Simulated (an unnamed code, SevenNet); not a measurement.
For chalcopyrite AgAlS₂, the machine-learned potential SevenNet-0 (trained on PBE and PBE+U data) gives:

```
Quantity               Value
------------------  --------
lattice constant a   5.780 Å
c axis length       10.433 Å
```

Problem. What does r²SCAN in the unnamed code (PAW) give for the same quantities?

Solution. 
- lattice constant a: 5.730 Å (falls by 0.9 %)
- lattice parameter c: 10.347 Å (shrinks by 0.8 %)

Changes are worked out from the printed values.

Unless a cell is named, each level is at its own relaxed cell (SevenNet-0 21.78, r²SCAN 21.23 Å³/atom).

The unnamed code's density-functional and Hartree–Fock values are scalar-relativistic unless marked +SOC, with PAW data made under PBE.

The unnamed code is a program for electronic structure.
